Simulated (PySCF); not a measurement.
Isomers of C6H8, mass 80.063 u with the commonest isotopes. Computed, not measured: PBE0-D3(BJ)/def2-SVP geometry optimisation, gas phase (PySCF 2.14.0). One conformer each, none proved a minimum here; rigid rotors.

**Question.** Order these by out-of-plane moment Σ m c² = (Ia + Ib − Ic)/2, largest first.
A. `C#C[C@@H]1C[C@@H]1C`
B. `CC=C=C=CC`
C. `C1CC2=C1CC2`
D. 5-methyl-1,3-cyclopentadiene (`C1=CC(C)C=C1`)

**Answer.** A (16.85 u·Å²), D (10.29 u·Å²), C (6.48 u·Å²), B (3.15 u·Å²).

**Question.** Order these by rotational constant B, largest first.
A. `C1CC2=C1CC2`
B. 5-methyl-1,3-cyclopentadiene (`CC1C=CC=C1`)
C. `C=C1CCC1=C`
D. `C#C[C@@H]1C[C@@H]1C`
E. `CC=C=C=CC`
F. `[CH2:1]=[C:2]=[C:3]([CH3:4])[CH:5]=[CH2:6]` with C2–C3–C5–C6 180°

**Answer.** C (4097 MHz), B (3552 MHz), A (3420 MHz), D (2848 MHz), F (2293 MHz), E (1269 MHz).

**Question.** Order these by rotational constant C, largest first.
A. `[CH2:1]=[C:2]=[C:3]([CH3:4])[CH:5]=[CH2:6]` with C2–C3–C5–C6 180°
B. `CC=C=C=CC`
C. `C=C1CCC1=C`
D. `C1CC(CC=1)=C`
E. `C#C[C@@H]1C[C@@H]1C`
F. 5-methyl-1,3-cyclopentadiene, `CC1C=CC=C1`

**Answer.** F (2618 MHz), D (2437 MHz), C (2309 MHz), E (2227 MHz), A (1769 MHz), B (1214 MHz).

| SMILES | point group | Ia (u·Å²) | Ib (u·Å²) | Ic (u·Å²) | κ | μa (D) | μb (D) | μc (D) |
| --- | --- | --- | --- | --- | --- | --- | --- | --- |
| CC1C=CC=C1 | Cs | 71.33 | 142.29 | 193.05 | -0.58 | 0.51 | 0.00 | 0.14 |
| CC=C=C=CC | C2h | 24.45 | 398.18 | 416.33 | -0.99 | 0.00 | 0.00 | 0.00 |
| C=C1CC=CC1 | C2v | 69.71 | 143.95 | 207.40 | -0.55 | 0.29 | 0.00 | 0.00 |
| C=C=C(C)C=C | Cs | 71.99 | 220.36 | 285.64 | -0.80 | 0.14 | 0.29 | 0.00 |
| C=C1CCC1=C | C2v | 101.97 | 123.37 | 218.91 | 0.35 | 0.00 | 0.48 | 0.00 |
| C1CC2=C1CC2 | near D2h | 59.96 | 147.76 | 194.77 | -0.72 | 0.00 | 0.00 | 0.13 |
| C#C[C@@H]1C[C@@H]1C | C1 | 83.15 | 177.48 | 226.93 | -0.68 | 0.93 | 0.09 | 0.04 |

Run times: 7 timed runs behind this (PBE0-D3(BJ)/def2-SVP geometry optimisation; inputs of 14 atoms) needed 12 to 66 s of wall time each (median 29 s), on one thread of various Arm Neoverse and Intel Xeon processors (where recorded). Some hosts were shared, so the times are rough.
